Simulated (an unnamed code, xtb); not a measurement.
**BH6Si2: which of two structures lies lower**

We compare X, `[SiH2]B[SiH3]`, a doublet, with Y, a doublet given by its coordinates. Both are isolated molecules in the gas phase, relaxed with BLYP-D3(BJ)/def2-SVP; the shapes shown needn't be the lowest conformers.

X (Å):

| atom | x (Å) | y (Å) | z (Å) |
| --- | --- | --- | --- |
| B | 0.6212 | -0.7901 | 0.1002 |
| Si | 0.3745 | 0.9907 | 1.0063 |
| Si | 0.0738 | -1.0856 | -1.7331 |
| H | 0.2107 | -2.3673 | -2.5025 |
| H | -0.2622 | 2.0326 | 0.1269 |
| H | 1.1234 | -1.7194 | 0.6962 |
| H | 1.7000 | 1.5405 | 1.4702 |
| H | -0.4889 | 0.8483 | 2.2345 |
| H | -0.5601 | -0.0352 | -2.5949 |

Y (Å):

```yaml
atoms:
  - { symbol: B, position_ang: [0.7346, 1.4670, 1.9828] }
  - { symbol: Si, position_ang: [-1.0191, 0.5575, 2.3065] }
  - { symbol: Si, position_ang: [0.1186, 1.5977, 0.0825] }
  - { symbol: H, position_ang: [-1.2979, -0.8896, 2.0053] }
  - { symbol: H, position_ang: [-2.3295, 1.2732, 2.4894] }
  - { symbol: H, position_ang: [1.6533, 0.6738, 2.0814] }
  - { symbol: H, position_ang: [0.7494, 2.5669, 2.5051] }
  - { symbol: H, position_ang: [0.1991, 0.4778, -0.9185] }
  - { symbol: H, position_ang: [-0.8342, 2.6401, -0.4354] }
```

Close contacts (Å): B1–Si2 2.00, B1–Si3 2.00, Si2–Si3 2.71, B1–H6 1.22, B1–H7 1.22, Si2–H4 1.50, Si2–H5 1.50, Si3–H8 1.50, Si3–H9 1.50.

**Question.** Estimate which is lower in electronic energy at CCSD(T)/def2-SVP, and by roughly how much.

**Answer.** The CCSD(T)/def2-SVP calculation puts structure X lower, by 2.9 kcal/mol.

Level by level:

```
               level              geometry  E(Y) − E(X) (kcal/mol)  departure from the last row (kcal/mol)  job, with rough time for the two
BLYP-D3(BJ)/def2-SVP  BLYP-D3(BJ)/def2-SVP                      +0.2                                    −2.7                optimisation, 73 s
         HF/def2-SVP  BLYP-D3(BJ)/def2-SVP                     +14.0                                   +11.1           part of the CCSD(T) run
        MP2/def2-SVP  BLYP-D3(BJ)/def2-SVP                      +2.6                                    −0.2           part of the CCSD(T) run
    CCSD(T)/def2-SVP  BLYP-D3(BJ)/def2-SVP                      +2.9                                                        single point, 16 s
```

BLYP-D3(BJ)/def2-SVP finds them nearly level. The largest departure from CCSD(T)/def2-SVP is that of HF/def2-SVP, 11.1 kcal/mol. Levels run at GFN2-xTB geometries aren't shown. MP2 in a larger basis moves the difference by −1.2 kcal/mol, a step that isn't added because spin contamination makes open-shell MP2 unreliable in this search.

With harmonic frequencies from BLYP-D3(BJ)/def2-SVP (ideal gas, rigid rotor, one conformer each, 298.15 K, 1 atm): the zero-point term adds −0.4 kcal/mol; ΔH is +2.5 and ΔG +3.6 kcal/mol.

Open shells are spin-unrestricted. The correlated steps freeze 11 core orbitals. Codes used: unnamed code; the last row on 1 thread of Intel(R) Xeon(R) Platinum 8259CL CPU @ 2.50GHz (Skylake/Cascade Lake) on a shared host.

Run times: on one thread of Intel Xeon Platinum 8259CL (Skylake/Cascade Lake). The machines were shared, and the unnamed code was a development build.
